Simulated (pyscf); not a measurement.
Thermochemistry of product channels of Cl–HfH(Cl)–Cl (SMILES [Cl][HfH]([Cl])[Cl]) + HF (SMILES F) on the singlet surface, in kcal/mol, from ωB97M-D3(BJ)/def2-TZVP energies (ideal gas, 1 atm, RRHO with modes under 100 cm⁻¹ raised to 100, one conformer, R ln 2 for rigid chiral ones). PySCF, gas phase, ωB97X-D3(BJ)/def2-SVP geometries.

```json
[
 {"products": "F–Hf(Cl)(Cl)–Cl (SMILES [F][Hf]([Cl])([Cl])[Cl]) + H₂ (SMILES [H][H])", "ΔE": "-49.0", "ΔH(298 K)": "-50.8", "ΔG(298 K)": "-49.3", "ΔG(900 K)": "…"},
 {"products": "F–Cl (SMILES FCl) + Cl–HfH₂–Cl (SMILES [Cl][HfH2][Cl])", "ΔE": "+119.9", "ΔH(298 K)": "+117.5", "ΔG(298 K)": "+116.4", "ΔG(900 K)": "…"}
]
```

Question: What belongs in the gaps?

Answer: 
- F–Hf(Cl)(Cl)–Cl (SMILES [F][Hf]([Cl])([Cl])[Cl]) + H₂ (SMILES [H][H]), ΔG(900 K): -47.0
- F–Cl (SMILES FCl) + Cl–HfH₂–Cl (SMILES [Cl][HfH2][Cl]), ΔG(900 K): +114.7

These are energies of the channels, which say nothing of barriers. Elements past Kr carry the def2 core potentials, without spin-orbit coupling.
